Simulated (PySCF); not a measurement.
# AlH2Cl (SMILES [H][Al]([H])[Cl]): QCISD(T)/STO-3G

What is the energy change on altering one bond length of AlH2Cl at QCISD(T)/STO-3G? The job is set up through a Python script.

Program for the calculation: PySCF 2.14.0.

9 further runs of the same task are left out: 9 set aside as unsound or not needed.

## (1) The molecule

AlH2Cl: 4 atoms, total charge 0, spin state singlet. As SMILES, `[H][Al]([H])[Cl]`. Geometry: a GFN2-xTB relaxation, a rough one for these elements and not checked as a minimum.

Bond lengths: Al1–Cl4 2.014 Å, Al1–H2 1.538 Å, Al1–H3 1.538 Å. Angles: H2–Al1–Cl4 121.9°, H3–Al1–Cl4 121.9°, H2–Al1–H3 116.1°.

## (2) A single-point energy at QCISD(T)/STO-3G

Contents of start.xyz:

```xyz
4

Al     0.049780     0.082930    -0.002200
H      1.587020     0.109500     0.013310
H     -0.651090     1.451440    -0.019500
Cl    -0.985710    -1.643880     0.008400
```

Contents of calc.py:

```python
# AlH2Cl
from pyscf import gto, scf, cc

mol = gto.Mole()
mol.atom = 'start.xyz'
mol.max_memory = 1860
mol.basis = 'sto-3g'
mol.verbose = 3
mol.build()

calc0 = scf.RHF(mol)
calc0.conv_tol = 1e-10
calc0.kernel()
if not calc0.converged:
    calc0 = calc0.newton().run(calc0.mo_coeff, calc0.mo_occ)

mycc = cc.QCISD(calc0, frozen=10)
mycc.kernel()
e_t = mycc.qcisd_t()
e_final = mycc.e_tot + e_t
print(f'total energy: {e_final:.8f} hartree')
```

On the command line:

```sh
$ OMP_NUM_THREADS=1 python calc.py
```

Log:

```text
converged SCF energy = -694.830607383862
E(QCISD) = -694.8766599790662  E_corr = -0.04605259520413385
QCISD(T) correction = -0.000603108931696656
total energy: -694.87726309 hartree
```

Wall time 0.62 s (1 thread of Arm Neoverse V2, shared host); peak memory 0.1 GiB.

## (3) The distorted shape, same level

Contents of job.py:

```python
from pyscf import gto, scf, cc

mol = gto.Mole()
mol.atom = [
    ('Al', (-1.180026, 0.061674, -0.014608)),
    ('H', (1.587020, 0.109500, 0.013310)),
    ('H', (-1.880896, 1.430184, -0.031908)),
    ('Cl', (-2.215516, -1.665136, -0.004008)),
]
mol.spin = 0
mol.max_memory = 1860
mol.charge = 0
mol.basis = 'sto-3g'
mol.verbose = 4
mol.build()

calc0 = scf.RHF(mol)
calc0.conv_tol = 1e-10
calc0.kernel()
if not calc0.converged:
    calc0 = calc0.newton().run(calc0.mo_coeff, calc0.mo_occ)

mycc = cc.QCISD(calc0, frozen=10)
mycc.kernel()
e_t = mycc.qcisd_t()
etot = mycc.e_tot + e_t
print('E = %.10f Eh' % etot)
```

On the command line:

```sh
$ OMP_NUM_THREADS=1 python job.py
```

Log:

```text
PySCF version 2.14.0

[INPUT] num. atoms = 4
[INPUT] num. electrons = 32
[INPUT] charge = 0
[INPUT] spin (= nelec alpha-beta = 2S) = 0
[INPUT] symmetry False subgroup None
[INPUT] Mole.unit = angstrom
[INPUT] Symbol           X                Y                Z      unit          X                Y                Z       unit  Magmom
[INPUT]  1 Al    -1.180026000000   0.061674000000  -0.014608000000 AA   -2.229925959866   0.116546969006  -0.027605119228 Bohr   0.0
[INPUT]  2 H      1.587020000000   0.109500000000   0.013310000000 AA    2.999033154207   0.206925010640   0.025152254718 Bohr   0.0
[INPUT]  3 H     -1.880896000000   1.430184000000  -0.031908000000 AA   -3.554378308790   2.702656067735  -0.060297381183 Bohr   0.0
[INPUT]  4 Cl    -2.215516000000  -1.665136000000  -0.004008000000 AA   -4.186718464592  -3.146651000154  -0.007574022307 Bohr   0.0

nuclear repulsion = 70.2170809025873
number of shells = 12
number of NR pGTOs = 60
number of NR cGTOs = 20
basis = sto-3g
ecp = {}

******** <class 'pyscf.scf.hf.RHF'> ********
method = RHF
initial guess = minao
damping factor = 0
level_shift factor = 0
DIIS = <class 'pyscf.scf.diis.CDIIS'>
diis_start_cycle = 1
diis_space = 8
diis_damp = 0
SCF conv_tol = 1e-10
SCF conv_tol_grad = None
SCF max_cycles = 50
direct_scf = True
direct_scf_tol = 1e-13
Set gradient conv threshold to 1e-05
Initial guess from minao.
init E= -693.966760236984
  HOMO = -0.189037222392411  LUMO = 0.00664496646930623  gap/eV = 5.32478
cycle= 1 E= -694.500570055265  delta_E= -0.534  |g|= 0.307  |ddm|= 2.07
  HOMO = -0.125990205332835  LUMO = 0.135432936880502  gap/eV = 7.11369
cycle= 2 E= -694.561775065355  delta_E= -0.0612  |g|= 0.175  |ddm|= 1.39
  HOMO = -0.178479143729512  LUMO = 0.138870323589934  gap/eV = 8.63552
cycle= 3 E= -694.584489881095  delta_E= -0.0227  |g|= 0.0244  |ddm|= 0.551
  HOMO = -0.182379977490678  LUMO = 0.153488640871053  gap/eV = 9.13945
cycle= 4 E= -694.585022547469  delta_E= -0.000533  |g|= 0.00401  |ddm|= 0.0702
  HOMO = -0.181199747944857  LUMO = 0.151832065035835  gap/eV = 9.06226
cycle= 5 E= -694.585039913194  delta_E= -1.74e-05  |g|= 0.000382  |ddm|= 0.016
  HOMO = -0.181268471023696  LUMO = 0.151859387554196  gap/eV = 9.06487
cycle= 6 E= -694.585040064642  delta_E= -1.51e-07  |g|= 6.99e-05  |ddm|= 0.00132
  HOMO = -0.181259474561391  LUMO = 0.151867437152418  gap/eV = 9.06484
cycle= 7 E= -694.585040070015  delta_E= -5.37e-09  |g|= 9.02e-06  |ddm|= 0.00027
  HOMO = -0.18126156387873  LUMO = 0.151866247505668  gap/eV = 9.06487
cycle= 8 E= -694.585040070097  delta_E= -8.2e-11  |g|= 1.36e-06  |ddm|= 3.39e-05
  HOMO = -0.181260411981878  LUMO = 0.151866227756989  gap/eV = 9.06484
Extra cycle  E= -694.585040070099  delta_E= -1.59e-12  |g|= 5.42e-07  |ddm|= 4.52e-06
converged SCF energy = -694.585040070099

******** <class 'pyscf.cc.qcisd.QCISD'> ********
QCISD nocc = 6, nmo = 10
frozen orbitals 10
max_cycle = 50
direct = 0
conv_tol = 1e-07
conv_tol_normt = 1e-05
diis_space = 6
diis_start_cycle = 0
diis_start_energy_diff = 1e+09
Init t2, MP2 energy = -694.660812154927  E_corr(MP2) -0.0757720848280305
Init E_corr(QCISD) = -0.0757720848282771
cycle = 1  E_corr(QCISD) = -0.103314638414181  dE = -0.0275425536  norm(t1,t2) = 0.150418
cycle = 2  E_corr(QCISD) = -0.118299662060959  dE = -0.0149850236  norm(t1,t2) = 0.0767176
cycle = 3  E_corr(QCISD) = -0.129000960967537  dE = -0.0107012989  norm(t1,t2) = 0.0351989
cycle = 4  E_corr(QCISD) = -0.129193301220045  dE = -0.000192340253  norm(t1,t2) = 0.00459054
cycle = 5  E_corr(QCISD) = -0.128905811746789  dE = 0.000287489473  norm(t1,t2) = 0.00171937
cycle = 6  E_corr(QCISD) = -0.129143937449434  dE = -0.000238125703  norm(t1,t2) = 0.000842206
cycle = 7  E_corr(QCISD) = -0.129092364161335  dE = 5.15732881e-05  norm(t1,t2) = 0.000339721
cycle = 8  E_corr(QCISD) = -0.129080469787766  dE = 1.18943736e-05  norm(t1,t2) = 7.47379e-05
cycle = 9  E_corr(QCISD) = -0.129081456561829  dE = -9.86774064e-07  norm(t1,t2) = 2.18901e-05
cycle = 10  E_corr(QCISD) = -0.129081622155832  dE = -1.65594003e-07  norm(t1,t2) = 8.88788e-06
cycle = 11  E_corr(QCISD) = -0.129081562957206  dE = 5.91986259e-08  norm(t1,t2) = 1.60354e-06
QCISD converged
E(QCISD) = -694.7141216330562  E_corr = -0.1290815629572064
QCISD(T) correction = -0.00284925043810955
E = -694.7169708835 Eh
```

Run time: 0.62 s. Hardware: 1 thread of Arm Neoverse V2, shared host; peak memory 0.1 GiB.

## (4) Results

Level: QCISD(T)/STO-3G, 10 core orbitals frozen.

| quantity | value |
| --- | --- |
| first shape: total energy | -694.87726 Eh |
| first shape: dipole moment (Hartree–Fock density) | 2.31 D |
| first shape: HOMO energy (Hartree–Fock orbitals) | -9.39 eV |
| first shape: LUMO energy (Hartree–Fock orbitals) | 7.94 eV |
| first shape: HOMO–LUMO gap (Hartree–Fock orbitals) | 17.34 eV |
| first shape: correlation energy (10 core orbitals frozen) | -46.7 mEh |
| first shape: (T) correction | -0.60 mEh |
| first shape: T1 diagnostic | 0.008 |
| distorted shape: total energy | -694.71697 Eh |
| distorted shape: dipole moment (Hartree–Fock density) | 2.13 D |
| distorted shape: HOMO energy (Hartree–Fock orbitals) | -4.93 eV |
| distorted shape: LUMO energy (Hartree–Fock orbitals) | 4.13 eV |
| distorted shape: HOMO–LUMO gap (Hartree–Fock orbitals) | 9.06 eV |
| distorted shape: correlation energy (10 core orbitals frozen) | -131.9 mEh |
| distorted shape: (T) correction | -2.85 mEh |
| distorted shape: T1 diagnostic | 0.038 |
| energy change with the Al1–H2 bond stretched from 1.538 to 2.768 Å | 4.362 eV |

With the Al1–H2 bond stretched from 1.538 to 2.768 Å the energy rises by 4.36 eV (101 kcal/mol). The first shape isn't relaxed at this level, so the change isn't measured from a minimum. The minimal basis adds a large error of its own. The triples (first shape) make up 1.3 % of the correlation energy. The T1 diagnostic (distorted shape) of 0.038 is above the customary mark for such species, so a single reference may not serve. Mulliken charges (distorted shape) of the mean-field density run from -0.47 on Cl4 to +0.97 on Al1. The triples (distorted shape) make up 2.2 % of the correlation energy.
